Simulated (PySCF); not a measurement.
C₃H₄N₂, SMILES c1cn[nH]c1, point group Cs.

Force field and properties: B3LYP/pcSseg-1 (PySCF, grid level 2). Vibrational terms come from second-order perturbation theory with semi-diagonal cubic constants, by steps of ±0.6 along the normal coordinates of each isotopologue. The parent has the commonest isotopes.

Equilibrium geometry (Å):

```json
{"atom": "C1", "x": "0.5231", "y": "0.8468", "z": "0.2234"}
{"atom": "C2", "x": "1.1734", "y": "-0.3596", "z": "-0.1213"}
{"atom": "N3", "x": "0.3072", "y": "-1.3318", "z": "-0.3896"}
{"atom": "N4", "x": "-0.8982", "y": "-0.7552", "z": "-0.2188"}
{"atom": "C5", "x": "-0.8214", "y": "0.5495", "z": "0.1486"}
{"atom": "H6", "x": "0.9696", "y": "1.7950", "z": "0.4879"}
{"atom": "H7", "x": "2.2357", "y": "-0.5598", "z": "-0.1849"}
{"atom": "H8", "x": "-1.7297", "y": "-1.3079", "z": "-0.3692"}
{"atom": "H9", "x": "-1.7055", "y": "1.1470", "z": "0.3232"}
```

Species: ²H at 8. Output of the displacement run:

```
mode    cm-1    km/mol   phi_rrr   E(+)/cm-1  E(-)/cm-1
  1    431.64    46.09      -0.3      86.74      87.05
  2    626.04     2.56       0.1     112.74     112.73
  3    672.88     9.85      -0.6     121.09     121.18
  4    754.76    77.14       1.1     139.16     138.83
  5    849.32     5.89      -0.2     154.45     154.66
  6    875.49    25.61       1.0     158.06     157.98
  7    904.05     2.58      -0.3     164.51     164.48
  8    930.44     1.07      -5.9     167.30     167.72
  9    968.38     3.82       1.3     174.46     174.39
 10   1037.78    36.03     -73.2     184.51     189.74
 11   1063.61     4.81      60.3     193.95     189.58
 12   1158.42     3.81     129.8     213.27     203.98
 13   1234.50     1.79      76.7     225.32     219.63
 14   1343.92     1.41      -5.2     241.85     242.21
 15   1406.47    10.58      94.0     256.72     250.01
 16   1442.38     7.97     -42.2     258.31     261.31
 17   1546.53     4.57      58.2     280.66     276.46
 18   2673.26    60.47    1444.0     536.82     433.14
 19   3230.21     2.09   -1483.8     532.30     638.82
 20   3243.79     0.24    -597.1     565.04     607.91
 21   3260.95     0.19    1320.3     637.03     542.12
```

For the shielding of N4 (σe = 34.57 ppm):

| mode | ω (cm⁻¹) | Σr φrrs (cm⁻¹) | ∂σ/∂q | ∂²σ/∂q² |
| --- | --- | --- | --- | --- |
| 1 | 432 | 0 | -0.001 | -2.792 |
| 2 | 626 | 1 | 0.001 | -0.224 |
| 3 | 673 | -1 | 0.000 | -0.939 |
| 4 | 755 | 4 | 0.005 | -1.894 |
| 5 | 849 | -1 | 0.003 | -2.812 |
| 6 | 875 | -10 | -0.727 | -0.957 |
| 7 | 904 | -1 | -0.001 | -1.599 |
| 8 | 930 | -26 | 1.734 | -0.646 |
| 9 | 968 | 0 | -1.200 | -0.805 |
| 10 | 1038 | -360 | -5.045 | -1.002 |
| 11 | 1064 | 366 | -1.237 | -0.381 |
| 12 | 1158 | 955 | 8.637 | -0.791 |
| 13 | 1234 | 397 | 7.032 | -0.527 |
| 14 | 1344 | -403 | 2.090 | -0.897 |
| 15 | 1406 | 119 | 2.113 | -0.006 |
| 16 | 1442 | 33 | 11.179 | -1.106 |
| 17 | 1547 | 78 | -8.017 | -0.258 |
| 18 | 2673 | -209 | 6.880 | -2.122 |
| 19 | 3230 | -344 | 0.844 | 0.150 |
| 20 | 3244 | 59 | 0.619 | 0.089 |
| 21 | 3261 | 404 | -1.304 | 0.127 |

Q: Work out the zero-point average of this shielding.

A: With ⟨qs⟩ = −Σr φrrs/(4ωs) and ⟨qs²⟩ = 1/2: the mean displacements are 0.000, 0.000, 0.000, -0.001, 0.000, 0.003, 0.000, 0.007, 0.000, 0.087, -0.086, -0.206, -0.080, 0.075, -0.021, -0.006, -0.013, 0.020, 0.027, -0.005, -0.031. The anharmonic term Σ (∂σ/∂q)⟨q⟩ is -2.32 ppm, the harmonic term ¼ Σ ∂²σ/∂q² is -4.85 ppm, so ⟨σ⟩ = 27.40 ppm.

Of two timed runs behind this (inputs of 9 atoms), the shorter needed 6 min of wall time and the longer 21 min, on one thread of Intel Xeon Platinum 8488C. The hosts were shared with other jobs.
